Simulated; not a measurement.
## Molecular dynamics of C₃H₆S

The input (input.yaml):

```yaml
crystal:
  periodic: [false, false, false]
  atoms:
    - { symbol: C, position_ang: [-0.482672, 0.816258, -0.867883] }
    - { symbol: C, position_ang: [-0.437395, -0.487499, -0.054924] }
    - { symbol: C, position_ang: [0.765486, -0.539167, 0.900787] }
    - { symbol: S, position_ang: [-1.528458, -1.666834, -0.188482] }
    - { symbol: H, position_ang: [-1.327693, 0.821682, -1.567262] }
    - { symbol: H, position_ang: [-0.57603, 1.682197, -0.194694] }
    - { symbol: H, position_ang: [0.450414, 0.94571, -1.436801] }
    - { symbol: H, position_ang: [0.739424, 0.313528, 1.596095] }
    - { symbol: H, position_ang: [0.773776, -1.469202, 1.482181] }
    - { symbol: H, position_ang: [1.706248, -0.467872, 0.333883] }
basis:
  gaussian: { orbitals: STO-3G }
hamiltonian:
  xc: pbe0
  dispersion: d4
md:
  timestep: 1.0
  n_steps: 100
  ensemble: nvt_langevin
  temperature: 500.0
  initial_velocities: maxwell_boltzmann
  seed: 230490
  friction: 0.02
scf:
  lower_state_search: "off"
```

Launched with:

```bash
$ dft run input.yaml --threads 1 --pin off --max-ram 2048MiB --backend cpu --events-out ev --progress --plain --runs-dir out
```

It starts from a relaxed structure.

Output, in part (step lines, the closing report, with atoms numbered from 0):

```
md step     0: t =     0.00 fs  T =   450.0 K  F+E_penalty+E_count = -13878.22631222 eV  E_kin = 0.581670 eV  (11 SCF iters)
[... lines left out ...]
Total energy: -13877.63265112 eV, -509.9935933314 hartree
Atom 0 at    -0.392568     0.745463    -0.595966 Å, force     2.596895     1.179587    -1.459330 eV/Å
Atom 1 at    -0.469535    -0.612786     0.109158 Å, force     1.102314    -0.760632    -0.308123 eV/Å
Atom 2 at     0.870830    -0.909771     0.938731 Å, force    -3.814208     2.627641    -0.049886 eV/Å
Atom 3 at    -1.613251    -1.715863    -0.175152 Å, force    -0.011658     0.196219     0.240147 eV/Å
Atom 4 at    -1.041344     0.907902    -1.447495 Å, force    -1.451782    -0.346775     0.062951 eV/Å
Atom 5 at    -0.490949     1.609356     0.088473 Å, force     0.049778    -0.277425    -0.027866 eV/Å
Atom 6 at     0.614367     0.883873    -1.167300 Å, force    -1.332432    -0.468065     1.793179 eV/Å
Atom 7 at     1.564029    -0.246251     0.466751 Å, force     1.561667     0.015295    -0.282661 eV/Å
Atom 8 at     0.670732    -0.492226     1.958035 Å, force     0.521480    -0.948910    -0.395543 eV/Å
Atom 9 at     1.060153    -1.954799     0.869664 Å, force     0.777947    -1.216937     0.427130 eV/Å
Dipole moment:     0.194769     0.190661     0.020746 e Å
```

The steps, from the saved trajectory:

```tsv
time (fs)	T (K)	potential energy less start (eV)
0.0	450	0.000
3.0	246	0.278
6.0	194	0.425
9.0	408	0.230
12.0	400	0.268
15.0	310	0.327
18.0	272	0.371
21.0	415	0.287
24.0	378	0.300
27.0	367	0.447
30.0	361	0.409
33.0	560	0.351
36.0	428	0.454
39.0	354	0.604
42.0	537	0.420
45.0	493	0.492
48.0	322	0.746
51.0	421	0.621
54.0	427	0.613
57.0	451	0.696
60.0	655	0.516
63.0	557	0.673
66.0	515	0.665
69.0	516	0.542
72.0	458	0.629
75.0	680	0.454
78.0	555	0.585
81.0	351	0.810
84.0	472	0.651
87.0	457	0.679
90.0	359	0.837
93.0	475	0.547
96.0	423	0.510
99.0	323	0.573
```

The run went to its last step. A run of 0.1 ps of so small a system gives no equilibrium averages. Limits of this set-up: minimal basis.

The same pairs are bonded in the first frame and the last. Pairs count as bonded within 1.25 times the sum of covalent radii (0.12 Å more for H–H).

Last frame:

```xyz
10
Properties=species:S:1:pos:R:3
C -0.393 0.746 -0.596
C -0.469 -0.613 0.109
C 0.871 -0.910 0.939
S -1.613 -1.716 -0.175
H -1.041 0.908 -1.448
H -0.491 1.609 0.088
H 0.614 0.884 -1.167
H 1.564 -0.246 0.467
H 0.671 -0.492 1.958
H 1.060 -1.955 0.870
```

The run took 7.6 min on 1 thread of Intel(R) Xeon(R) Processor @ 2.50GHz (Skylake/Cascade Lake) (shared host), peak memory 0.089 GiB.
